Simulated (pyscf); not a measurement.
Thermochemistry of product channels of F–W(F)(F)–F [singlet] + hydrogen chloride (HCl) on the singlet surface, in kcal/mol, from ωB97M-D3(BJ)/def2-TZVP energies (ideal gas, 1 atm, RRHO with modes under 100 cm⁻¹ raised to 100, one conformer, R ln 2 for chiral ones without a mode under 150 cm⁻¹). PySCF, gas phase, ωB97X-D3(BJ)/def2-SVP geometries.

```csv
products,ΔE,ΔH(298 K),ΔG(298 K),ΔG(1200 K)
F–WH(F)(F)(F)–Cl,-11.7,-10.2,+0.6,+32.5
F–Cl + F–WH(F)–F [singlet],+107.0,+106.6,+104.7,+99.8
```

These are energies of the channels, which say nothing of barriers. The reactant F–W(F)(F)–F is a d² species taken as a singlet; its triplet, which may lie lower, isn't compared here. F–WH(F)–F [singlet] is an excited spin state, 10.2 kcal/mol over the triplet at ωB97X-D3(BJ)/def2-TZVP. A restricted singlet here is unstable towards spin polarisation, as is usual where a triplet lies low; its energy is less safe. Elements past Kr carry the def2 core potentials, without spin-orbit coupling.
